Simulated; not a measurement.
Input for the program: R-PBE/def2-TZVPPD on C2H2 (SMILES C#C). Files ending in .json are basis or fitting sets from the Basis Set Exchange.

Input:
```yaml
crystal:
  periodic: [false, false, false]
  atoms:
    - {symbol: C, position_ang: [0.57984850, 0.20706780, -0.08788146]}
    - {symbol: C, position_ang: [-0.17331032, -0.55440019, 0.45032234]}
    - {symbol: H, position_ang: [1.24333082, 0.87422337, -0.58317410]}
    - {symbol: H, position_ang: [-0.83124366, -1.21117353, 0.97044363]}
basis:
  gaussian:
    orbitals: def2-TZVPPD.json
hamiltonian:
  xc: {name: PBE}
scf: {lower_state_search: off}
```

The log:

```
WARN dft: RAYON_NUM_THREADS=2 ignored (pool sized by the plan → 2); use --threads N
Functional definition: PBE
these checks for a lower state are left out or cut short: stability, starts, cluster_reference, orbital_swaps, neighbouring_geometries, increment
integrals: 0.01 GiB planned
466 factors; their error is unknown
mean field: 0.21 GiB planned
mean field evaluation 1: about -2095.9442 eV, gradient 5.0e1 eV
mean field evaluation 2: about -2089.7058 eV, gradient 6.8e1 eV
mean field evaluation 4: about -2102.1540 eV, gradient 8.1e-1 eV
mean field evaluation 8: about -2102.1406 eV, gradient 4.0e-2 eV
mean field -2102.14064128 eV, -77.2522436849 hartree, gradient 5.9e-6 eV, S^2 0.000000; 0 other end points of the search recorded, 0 dependent functions left out
reference -2102.14066996 eV, -77.2522447389 hartree; 7, 7 occupied and 101, 101 virtual orbitals, 466 factors
Total energy: -2102.14066996 eV, -77.2522447389 hartree
Checks for a lower state left out: stability, starts, cluster_reference, orbital_swaps, neighbouring_geometries, increment
```

The run converged.

Cost: very roughly 0.4 core-seconds.
